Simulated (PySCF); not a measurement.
**H2S3: CISD/STO-3G**

What is the vertical ionisation energy of H2S3 at CISD/STO-3G? 

The calculation is run with PySCF 2.14.0.

7 further runs of the same task are left out: 1 that didn't finish, 6 set aside as unsound or not needed.

## Step 1: The system as given

H2S3: 5 atoms, total charge 0, spin state singlet. Geometry: relaxed at GFN2-xTB.

Bond lengths: S1–S2 2.051 Å, S2–S3 2.051 Å, S1–H4 1.338 Å, S3–H5 1.339 Å. Angles: S1–S2–S3 108.2°, S2–S1–H4 98.2°, S2–S3–H5 98.2°.

## Step 2: A single-point energy at CISD/STO-3G

job.py

```python
from pyscf import gto, ci

mol = gto.M(
    atom='''
S    0.623850   0.138460   1.545950
S    0.177730   0.953140  -0.282180
S   -0.690650  -0.503070  -1.435750
H    1.854960  -0.303010   1.262950
H   -1.965890  -0.285520  -1.090980
''',
    charge=0,
    basis='sto-3g',
    verbose=3,
    max_memory=1860,
)

myscf = mol.RHF()
myscf.conv_tol = 1e-10
myscf.kernel()
if not myscf.converged:
    myscf = myscf.newton().run(myscf.mo_coeff, myscf.mo_occ)

cisd = ci.CISD(myscf, frozen=15)
cisd.kernel()
energy = cisd.e_tot
print('Final energy', energy)
```

On the command line:

```sh
$ OMP_NUM_THREADS=1 python job.py
```

The log of the run:

```text
converged SCF energy = -1180.67346996948
E(RCISD) = -1180.76513658432  E_corr = -0.09166661483967517
Final energy -1180.7651365843196
```

Run time: 0.4 s. Hardware: 1 thread of AMD EPYC 9R45 (Zen 5), shared host; peak memory 0.12 GiB.

## Step 3: The doublet cation, same level

input.py

```python
from pyscf import gto, ci

mol = gto.M(
    atom='''
S        0.623850       0.138460       1.545950
S        0.177730       0.953140      -0.282180
S       -0.690650      -0.503070      -1.435750
H        1.854960      -0.303010       1.262950
H       -1.965890      -0.285520      -1.090980
''',
    verbose=3,
    charge=1,
    max_memory=1860,
    spin=1,
    basis='sto-3g',
)

myscf = mol.UHF()
myscf.conv_tol = 1e-10
myscf.kernel()
if not myscf.converged:
    myscf = myscf.newton().run(myscf.mo_coeff, myscf.mo_occ)

cisd = ci.CISD(myscf, frozen=15)
cisd.kernel()
e_final = cisd.e_tot
print(f'total energy: {e_final:.8f} hartree')
```

On the command line:

```sh
$ OMP_NUM_THREADS=1 python input.py
```

The log of the run:

```text
converged SCF energy = -1180.45301687429  <S^2> = 0.76614605  2S+1 = 2.0160814
E(UCISD) = -1180.54826335541  E_corr = -0.0952464811222526
total energy: -1180.54826336 hartree
```

Run time: 0.44 s. Hardware: 1 thread of AMD EPYC 9R45 (Zen 5), shared host; peak memory 0.12 GiB.

## Step 4: Results

At CISD/STO-3G, 15 core orbitals frozen:

```
                                                                  quantity           value
                                                singlet H2S3: total energy  -1180.76514 Eh
                        singlet H2S3: dipole moment (Hartree–Fock density)          0.38 D
                         singlet H2S3: HOMO energy (Hartree–Fock orbitals)        -7.09 eV
                         singlet H2S3: LUMO energy (Hartree–Fock orbitals)         8.36 eV
                       singlet H2S3: HOMO–LUMO gap (Hartree–Fock orbitals)        15.45 eV
                singlet H2S3: correlation energy (15 core orbitals frozen)       -91.7 mEh
                                              doublet cation: total energy  -1180.54826 Eh
doublet cation: HOMO energy (Hartree–Fock orbitals) (highest over α and β)       -14.37 eV
 doublet cation: LUMO energy (Hartree–Fock orbitals) (lowest over α and β)        -4.45 eV
              doublet cation: correlation energy (15 core orbitals frozen)       -95.2 mEh
                         doublet cation: ⟨S²⟩ of the reference determinant           0.766
                        vertical ionisation energy (to the doublet cation)        5.901 eV
```

The vertical ionisation energy comes to 5.90 eV (569 kJ/mol). In a minimal basis such a difference can be off by several eV, whatever the method. Mulliken charges (doublet cation) of the mean-field density run from +0.06 on H4 to +0.42 on S2; they depend strongly on the basis.
